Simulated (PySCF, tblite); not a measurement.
# CH₄O: bond homolysis, part 2 of 4

tblite 0.8.0 and PySCF 2.14.0. Atoms count from 0. Earlier steps stand in the parts before.

## (14) Harmonic vibrations (HO radical): PBE0-D3(BJ)/def2-SVP

The job: settings as JSON, then the geometry in Å.

```
{"job": {"xc": "PBE0", "basis": "def2-SVP", "d3": "d3bj", "grid": 2, "kind": "hessian"}, "charge": 0, "multiplicity": 2}
O      0.937037    -0.418433    -0.436854
H      1.576959     0.165715     0.013607
```

Standard output:

```text
coarse grid: 1712 points
cycle   1  E = -75.5506404412  dE = -1.200e-01  |g| = 2.258e-01  |ddm| = 8.831e-01
cycle   2  E = -75.5543596516  dE = -3.719e-03  |g| = 2.137e-01  |ddm| = 3.351e-01
cycle   3  E = -75.5721355987  dE = -1.778e-02  |g| = 1.605e-02  |ddm| = 1.664e-01
cycle   4  E = -75.5722499441  dE = -1.143e-04  |g| = 3.481e-03  |ddm| = 1.288e-02
cycle   5  E = -75.5722573618  dE = -7.418e-06  |g| = 7.058e-04  |ddm| = 3.446e-03
final grid: 16584 points
cycle   6  E = -75.5878085292  dE = -7.327e-06  |g| = 1.577e-03  |ddm| = 5.066e-03
cycle   7  E = -75.5878088020  dE = -2.728e-07  |g| = 1.530e-03  |ddm| = 2.313e-03
cycle   8  E = -75.5878097225  dE = -9.205e-07  |g| = 1.482e-04  |ddm| = 1.126e-03
cycle   9  E = -75.5878097541  dE = -3.159e-08  |g| = 2.693e-05  |ddm| = 3.115e-04
cycle  10  E = -75.5878097553  dE = -1.210e-09  |g| = 6.138e-06  |ddm| = 6.560e-05
cycle  11  E = -75.5878097553  dE = -4.127e-11  |g| = 1.519e-06  |ddm| = 1.049e-05
converged SCF energy = -75.5878097553

mode    cm-1
  1    3751.5
ZPE 22.439  H(298)-E 31.116  G(298)-E -23.761 kJ/mol  S 184.06 J/(mol K)
```

It took 1 s on 1 thread of Arm Neoverse V1, shared host.

Zero-point energy 22.44 kJ/mol (xTB gave 21.39).

## (15) Single point (CH₃ radical): wB97X-D3(BJ)/def2-TZVP

Geometry: PBE0-D3(BJ)/def2-SVP.

The job: settings as JSON, then the geometry in Å.

```
{"job": {"kind": "sp", "xc": "wB97X", "basis": "def2-TZVP", "d3": "d3bj", "grid": 2}, "charge": 0, "multiplicity": 2}
C     -0.620554     0.066859     0.076469
H     -0.393846    -0.147338     1.121296
H     -0.991623    -0.725332    -0.574489
H     -0.475609     1.073155    -0.317704
```

Standard output:

```text
coarse grid: 2952 points
cycle   1  E = -39.8749054523  dE = -2.283e-01  |g| = 6.767e-02  |ddm| = 8.118e-01
cycle   2  E = -39.8776595749  dE = -2.754e-03  |g| = 1.519e-02  |ddm| = 5.302e-02
cycle   3  E = -39.8778651695  dE = -2.056e-04  |g| = 6.591e-03  |ddm| = 1.755e-02
cycle   4  E = -39.8778950635  dE = -2.989e-05  |g| = 2.225e-03  |ddm| = 5.027e-03
cycle   5  E = -39.8779025409  dE = -7.477e-06  |g| = 5.357e-04  |ddm| = 3.705e-03
final grid: 27328 points
cycle   6  E = -39.8747709151  dE = -9.812e-06  |g| = 1.045e-03  |ddm| = 6.001e-03
cycle   7  E = -39.8747716451  dE = -7.300e-07  |g| = 5.668e-04  |ddm| = 1.112e-03
cycle   8  E = -39.8747718343  dE = -1.892e-07  |g| = 1.826e-04  |ddm| = 3.716e-04
cycle   9  E = -39.8747718914  dE = -5.712e-08  |g| = 4.390e-05  |ddm| = 3.378e-04
cycle  10  E = -39.8747718952  dE = -3.829e-09  |g| = 5.165e-06  |ddm| = 1.095e-04
converged SCF energy = -39.8747718952
```

Run time: 0.55 s. Hardware: 1 thread of Arm Neoverse V1, shared host.

## (16) Single point (HO radical): wB97X-D3(BJ)/def2-TZVP

Geometry: PBE0-D3(BJ)/def2-SVP.

The job: settings as JSON, then the geometry in Å.

```
{"job": {"kind": "sp", "xc": "wB97X", "basis": "def2-TZVP", "d3": "d3bj", "grid": 2}, "charge": 0, "multiplicity": 2}
O      0.937037    -0.418433    -0.436854
H      1.576959     0.165715     0.013607
```

Standard output:

```text
coarse grid: 1712 points
cycle   1  E = -75.7558152010  dE = -2.166e-01  |g| = 2.102e-01  |ddm| = 6.310e-01
cycle   2  E = -75.7682062668  dE = -1.239e-02  |g| = 1.374e-01  |ddm| = 1.998e-01
cycle   3  E = -75.7741720416  dE = -5.966e-03  |g| = 2.266e-02  |ddm| = 6.959e-02
cycle   4  E = -75.7743712870  dE = -1.992e-04  |g| = 4.652e-03  |ddm| = 1.380e-02
cycle   5  E = -75.7743909849  dE = -1.970e-05  |g| = 1.314e-03  |ddm| = 5.272e-03
cycle   6  E = -75.7743934181  dE = -2.433e-06  |g| = 3.094e-04  |ddm| = 2.124e-03
final grid: 16584 points
cycle   7  E = -75.7763784507  dE = -8.242e-06  |g| = 1.161e-03  |ddm| = 3.490e-03
cycle   8  E = -75.7763786566  dE = -2.059e-07  |g| = 7.741e-04  |ddm| = 7.739e-04
cycle   9  E = -75.7763788431  dE = -1.866e-07  |g| = 1.036e-04  |ddm| = 3.979e-04
cycle  10  E = -75.7763788499  dE = -6.786e-09  |g| = 2.099e-05  |ddm| = 8.496e-05
converged SCF energy = -75.7763788499
```

Run time: 0.27 s. Hardware: 1 thread of Arm Neoverse V1, shared host.

## (17) Relaxing the molecule with GFN2-xTB

This step treats CH₃O radical, labelled `C[O]` (the label fixes atoms and charge, not where charge and spin sit).

The job: settings as JSON, then the geometry in Å.

```
{"job": {"kind": "relax", "xc": "GFN2-xTB", "basis": "xTB"}, "charge": 0, "multiplicity": 2}
C     -0.325400    -0.014200     0.001900
O      0.918200    -0.396100    -0.440900
H     -0.480100    -0.136600     1.100900
H     -1.082400    -0.632500    -0.520700
H     -0.586200     1.037900    -0.242200
```

Standard output:

```text
step      E/eV     max force
  0    -207.35537    2.336
  1    -207.42713    0.511
  2    -207.43417    0.340
  3    -207.43894    0.229
  4    -207.44220    0.229
  5    -207.44406    0.139
  6    -207.44507    0.118
  7    -207.44548    0.064
  8    -207.44578    0.075
  9    -207.44606    0.065
 10    -207.44627    0.057
 11    -207.44640    0.040
 12    -207.44653    0.053
 13    -207.44672    0.064
 14    -207.44691    0.053
 15    -207.44702    0.029
 16    -207.44706    0.013
 17    -207.44707    0.015
 18    -207.44709    0.015
 19    -207.44710    0.014
 20    -207.44711    0.005
```

The steps of the relaxation:

```
step  energy from step 0 (eV)  largest force (eV/Å)
   0                   0.0000                2.3365
   1                  -0.0718                0.5110
   2                  -0.0788                0.3403
   3                  -0.0836                0.2287
   4                  -0.0868                0.2291
   5                  -0.0887                0.1385
   6                  -0.0897                0.1183
   7                  -0.0901                0.0645
   8                  -0.0904                0.0748
   9                  -0.0907                0.0653
  10                  -0.0909                0.0566
  11                  -0.0910                0.0398
  12                  -0.0912                0.0531
  13                  -0.0914                0.0641
  14                  -0.0915                0.0527
  15                  -0.0917                0.0286
  16                  -0.0917                0.0129
  17                  -0.0917                0.0146
  18                  -0.0917                0.0153
  19                  -0.0917                0.0137
  20                  -0.0917                0.0055
```

Close pairs (by a distance rule), those that changed most:

| bond | before (Å) | after (Å) | change (Å) |
| --- | --- | --- | --- |
| C0–O1 | 1.374 | 1.312 | -0.063 |
| C0–H2 | 1.117 | 1.104 | -0.012 |
| C0–H3 | 1.108 | 1.116 | +0.007 |
| C0–H4 | 1.111 | 1.115 | +0.004 |

The final coordinates are the input of the step that follows.

## (18) Vibrational analysis with GFN2-xTB

The job: settings as JSON, then the geometry in Å.

```
{"job": {"kind": "ir", "xc": "GFN2-xTB", "basis": "xTB"}, "charge": 0, "multiplicity": 2}
C     -0.311270    -0.034306     0.020229
O      0.881754    -0.356564    -0.419153
H     -0.459075    -0.154734     1.107733
H     -1.096929    -0.604127    -0.529713
H     -0.570312     1.008270    -0.280142
```

Standard output:

```text
mode    cm-1     km/mol
  1     462.0    324.85
  2    1010.0     49.30
  3    1196.4     25.76
  4    1225.9     55.23
  5    1299.9     56.47
  6    1413.0     13.52
  7    2621.4      9.74
  8    2705.8     15.11
  9    2824.8     53.75
ZPE 88.279  H(298)-E 99.087  G(298)-E 27.975 kJ/mol  S 238.51 J/(mol K)
```

Which atoms move in the most intense modes:

```
cm⁻¹  km/mol                               atoms
 462   324.9  H2 26 %, C0 25 %, H3 22 %, H4 22 %
1010    49.3  C0 26 %, H3 26 %, H4 25 %, H2 17 %
1196    25.8  C0 34 %, H3 21 %, H4 21 %, O1 15 %
1226    55.2           H4 34 %, H3 34 %, H2 31 %
1300    56.5  O1 32 %, H3 26 %, H4 26 %, C0 16 %
1413    13.5           H2 61 %, H4 15 %, H3 15 %
2706    15.1                    H4 47 %, H3 47 %
2825    53.8                             H2 93 %
```

## (19) Geometry optimisation at PBE0-D3(BJ)/def2-SVP

This step treats CH3O radical, labelled `C[O]` (the label fixes atoms and charge, not where charge and spin sit).

The job: settings as JSON, then the geometry in Å.

```
{"job": {"xc": "PBE0", "basis": "def2-SVP", "d3": "d3bj", "grid": 1, "kind": "geom"}, "charge": 0, "multiplicity": 2}
C     -0.311270    -0.034306     0.020229
O      0.881754    -0.356564    -0.419153
H     -0.459075    -0.154734     1.107733
H     -1.096929    -0.604127    -0.529713
H     -0.570312     1.008270    -0.280142
```

Standard output:

```text
step   0  E = -114.83135291  max force = 0.026117
step   1  E = -114.83248275  max force = 0.001265
step   2  E = -114.83249821  max force = 0.000442
step   3  E = -114.83250653  max force = 0.000729
step   4  E = -114.83251394  max force = 0.001147
step   5  E = -114.83252615  max force = 0.001645
step   6  E = -114.83254834  max force = 0.002229
step   7  E = -114.83258554  max force = 0.002775
step   8  E = -114.83263735  max force = 0.003028
step   9  E = -114.83269219  max force = 0.002784
step  10  E = -114.83117909  max force = 0.020456
step  11  E = -114.83259974  max force = 0.006234
step  12  E = -114.83278253  max force = 0.000770
step  13  E = -114.83278517  max force = 0.000222
optimisation converged
```

Wall time 9.7 s (1 thread of Arm Neoverse V1, shared host).

Along the way: (the energy doesn't fall at every step)

| step | energy from step 0 (eV) | largest force component (eV/Å) |
| --- | --- | --- |
| 0 | 0.0000 | 1.3430 |
| 1 | -0.0307 | 0.0650 |
| 2 | -0.0312 | 0.0227 |
| 3 | -0.0314 | 0.0375 |
| 4 | -0.0316 | 0.0590 |
| 5 | -0.0319 | 0.0846 |
| 6 | -0.0325 | 0.1146 |
| 7 | -0.0335 | 0.1427 |
| 8 | -0.0350 | 0.1557 |
| 9 | -0.0364 | 0.1432 |
| 10 | 0.0047 | 1.0519 |
| 11 | -0.0339 | 0.3206 |
| 12 | -0.0389 | 0.0396 |
| 13 | -0.0390 | 0.0114 |

Distances of close pairs at the start and the end, largest changes first:

| bond | before (Å) | after (Å) | change (Å) |
| --- | --- | --- | --- |
| C0–O1 | 1.312 | 1.348 | +0.036 |
| C0–H2 | 1.104 | 1.110 | +0.006 |
| C0–H4 | 1.115 | 1.111 | -0.005 |
| C0–H3 | 1.116 | 1.117 | +0.001 |

The end geometry stands in the next job.

```csv
at the end point,value
point group (found at 0.08 Å tolerance),Cs
"rotational constants (GHz, main isotopes)","156.5, 28.416, 28.199"
dipole moment (D),2.00
⟨S²⟩,0.753
```

## (20) Harmonic vibrations (CH₃O radical, C[O]): PBE0-D3(BJ)/def2-SVP

The job: settings as JSON, then the geometry in Å.

```
{"job": {"xc": "PBE0", "basis": "def2-SVP", "d3": "d3bj", "grid": 2, "kind": "hessian"}, "charge": 0, "multiplicity": 2}
C     -0.317858     0.008072     0.012628
O      0.898540    -0.417251    -0.382677
H     -0.531971    -0.152207     1.090338
H     -1.051365    -0.628968    -0.538183
H     -0.554208     1.051844    -0.284397
```

Standard output:

```text
coarse grid: 4032 points
cycle   1  E = -114.7202746226  dE =  6.783e-02  |g| = 3.991e-01  |ddm| = 1.459e+00
cycle   2  E = -114.6339287346  dE =  8.635e-02  |g| = 6.481e-01  |ddm| = 9.358e-01
cycle   3  E = -114.8086347797  dE = -1.747e-01  |g| = 5.352e-02  |ddm| = 6.171e-01
cycle   4  E = -114.8105625601  dE = -1.928e-03  |g| = 2.349e-02  |ddm| = 8.688e-02
cycle   5  E = -114.8108829871  dE = -3.204e-04  |g| = 7.307e-03  |ddm| = 2.527e-02
cycle   6  E = -114.8109239615  dE = -4.097e-05  |g| = 1.318e-03  |ddm| = 1.034e-02
cycle   7  E = -114.8109254691  dE = -1.508e-06  |g| = 3.313e-04  |ddm| = 2.064e-03
final grid: 38536 points
cycle   8  E = -114.8327541414  dE = -6.197e-06  |g| = 4.125e-03  |ddm| = 7.916e-03
cycle   9  E = -114.8327489057  dE =  5.236e-06  |g| = 5.475e-03  |ddm| = 6.553e-03
cycle  10  E = -114.8327612892  dE = -1.238e-05  |g| = 2.382e-04  |ddm| = 3.884e-03
cycle  11  E = -114.8327613227  dE = -3.359e-08  |g| = 8.392e-05  |ddm| = 2.911e-04
cycle  12  E = -114.8327613353  dE = -1.251e-08  |g| = 3.681e-05  |ddm| = 1.959e-04
cycle  13  E = -114.8327613439  dE = -8.659e-09  |g| = 3.101e-05  |ddm| = 1.802e-04
cycle  14  E = -114.8327613542  dE = -1.031e-08  |g| = 2.894e-05  |ddm| = 2.310e-04
cycle  15  E = -114.8327613947  dE = -4.045e-08  |g| = 2.005e-05  |ddm| = 1.123e-03
cycle  16  E = -114.8327614268  dE = -3.207e-08  |g| = 5.493e-06  |ddm| = 1.910e-03
cycle  17  E = -114.8327614276  dE = -8.596e-10  |g| = 1.750e-06  |ddm| = 2.953e-04
cycle  18  E = -114.8327614277  dE = -4.061e-11  |g| = 6.832e-07  |ddm| = 6.580e-05
converged SCF energy = -114.8327614277

mode    cm-1
  1     720.9
  2     972.0
  3    1177.8
  4    1341.8
  5    1345.8
  6    1510.0
  7    2917.9
  8    2997.8
  9    3040.5
ZPE 95.848  H(298)-E 106.256  G(298)-E 35.636 kJ/mol  S 236.86 J/(mol K)
```

It took 12 s on 1 thread of Arm Neoverse V1, shared host; peak memory 0.67 GiB.

Zero-point energy 95.85 kJ/mol (xTB gave 88.28).

## (21) Single point (CH₃O radical, C[O]): wB97X-D3(BJ)/def2-TZVP

Geometry: PBE0-D3(BJ)/def2-SVP.

The job: settings as JSON, then the geometry in Å.

```
{"job": {"kind": "sp", "xc": "wB97X", "basis": "def2-TZVP", "d3": "d3bj", "grid": 2}, "charge": 0, "multiplicity": 2}
C     -0.317858     0.008072     0.012628
O      0.898540    -0.417251    -0.382677
H     -0.531971    -0.152207     1.090338
H     -1.051365    -0.628968    -0.538183
H     -0.554208     1.051844    -0.284397
```

Standard output:

```text
coarse grid: 4032 points
cycle   1  E = -115.0161473326  dE =  7.217e-02  |g| = 4.564e-01  |ddm| = 1.027e+00
cycle   2  E = -115.0031555016  dE =  1.299e-02  |g| = 5.840e-01  |ddm| = 5.553e-01
cycle   3  E = -115.1253261230  dE = -1.222e-01  |g| = 5.793e-02  |ddm| = 3.013e-01
cycle   4  E = -115.1295248651  dE = -4.199e-03  |g| = 2.150e-02  |ddm| = 6.308e-02
cycle   5  E = -115.1306505718  dE = -1.126e-03  |g| = 7.073e-03  |ddm| = 3.861e-02
cycle   6  E = -115.1307743377  dE = -1.238e-04  |g| = 2.781e-03  |ddm| = 1.285e-02
cycle   7  E = -115.1307849679  dE = -1.063e-05  |g| = 8.364e-04  |ddm| = 4.290e-03
cycle   8  E = -115.1307858790  dE = -9.111e-07  |g| = 2.669e-04  |ddm| = 1.273e-03
final grid: 38536 points
cycle   9  E = -115.1298973375  dE = -1.512e-05  |g| = 2.340e-03  |ddm| = 1.025e-02
cycle  10  E = -115.1298975471  dE = -2.096e-07  |g| = 2.190e-03  |ddm| = 1.995e-03
cycle  11  E = -115.1298991463  dE = -1.599e-06  |g| = 1.295e-04  |ddm| = 1.002e-03
cycle  12  E = -115.1298991654  dE = -1.907e-08  |g| = 5.947e-05  |ddm| = 1.554e-04
cycle  13  E = -115.1298991727  dE = -7.330e-09  |g| = 4.124e-05  |ddm| = 8.081e-05
converged SCF energy = -115.1298991727
```

It took 1.4 s on 1 thread of Arm Neoverse V1, shared host.

## (22) Single point (H radical): wB97X-D3(BJ)/def2-TZVP

Geometry: atom.

The job: settings as JSON, then the geometry in Å.

```
{"job": {"kind": "sp", "xc": "wB97X", "basis": "def2-TZVP", "d3": "d3bj", "grid": 2}, "charge": 0, "multiplicity": 2}
H      0.000000     0.000000     0.000000
```

Standard output:

```text
coarse grid: 624 points
cycle   1  E = -0.5018581124  dE = -1.241e-01  |g| = 4.596e-02  |ddm| = 3.720e-01
cycle   2  E = -0.5048378815  dE = -2.980e-03  |g| = 1.120e-02  |ddm| = 9.249e-02
cycle   3  E = -0.5050550159  dE = -2.171e-04  |g| = 8.890e-04  |ddm| = 3.411e-02
cycle   4  E = -0.5050557985  dE = -7.825e-07  |g| = 1.114e-05  |ddm| = 2.512e-03
final grid: 5376 points
cycle   5  E = -0.5050507964  dE = -4.658e-08  |g| = 5.722e-05  |ddm| = 4.696e-04
cycle   6  E = -0.5050507996  dE = -3.261e-09  |g| = 1.452e-05  |ddm| = 1.251e-04
converged SCF energy = -0.5050507996
```

It took 0.05 s on 1 thread of Arm Neoverse V1, shared host.

## (23) Single point (CH3O radical, [CH2]O): wB97X-D3(BJ)/def2-TZVP

Geometry: PBE0-D3(BJ)/def2-SVP.

The job: settings as JSON, then the geometry in Å.

```
{"job": {"kind": "sp", "xc": "wB97X", "basis": "def2-TZVP", "d3": "d3bj", "grid": 2}, "charge": 0, "multiplicity": 2}
C     -0.306945    -0.002479    -0.060085
O      0.877382    -0.466023    -0.520631
H     -1.151739    -0.659955    -0.273490
H     -0.462203     1.078847     0.024738
H      1.563076     0.186361    -0.346178
```

Standard output:

```text
coarse grid: 4032 points
cycle   1  E = -115.0959838540  dE =  8.870e-02  |g| = 3.458e-01  |ddm| = 1.078e+00
cycle   2  E = -115.0984339970  dE = -2.450e-03  |g| = 3.632e-01  |ddm| = 3.341e-01
cycle   3  E = -115.1407097475  dE = -4.228e-02  |g| = 2.800e-02  |ddm| = 1.604e-01
cycle   4  E = -115.1410726733  dE = -3.629e-04  |g| = 6.297e-03  |ddm| = 1.959e-02
cycle   5  E = -115.1411144347  dE = -4.176e-05  |g| = 1.715e-03  |ddm| = 9.164e-03
cycle   6  E = -115.1411193314  dE = -4.897e-06  |g| = 6.658e-04  |ddm| = 3.434e-03
final grid: 38536 points
cycle   7  E = -115.1399022562  dE = -2.027e-05  |g| = 2.225e-03  |ddm| = 9.360e-03
cycle   8  E = -115.1399029345  dE = -6.783e-07  |g| = 2.065e-03  |ddm| = 2.062e-03
cycle   9  E = -115.1399043885  dE = -1.454e-06  |g| = 3.459e-04  |ddm| = 9.252e-04
cycle  10  E = -115.1399045056  dE = -1.171e-07  |g| = 1.511e-04  |ddm| = 4.641e-04
cycle  11  E = -115.1399045360  dE = -3.034e-08  |g| = 5.371e-05  |ddm| = 2.777e-04
cycle  12  E = -115.1399045421  dE = -6.158e-09  |g| = 1.073e-05  |ddm| = 1.636e-04
converged SCF energy = -115.1399045421
```

It took 1.5 s on 1 thread of Arm Neoverse V1, shared host.

[end of part 2 of 4]
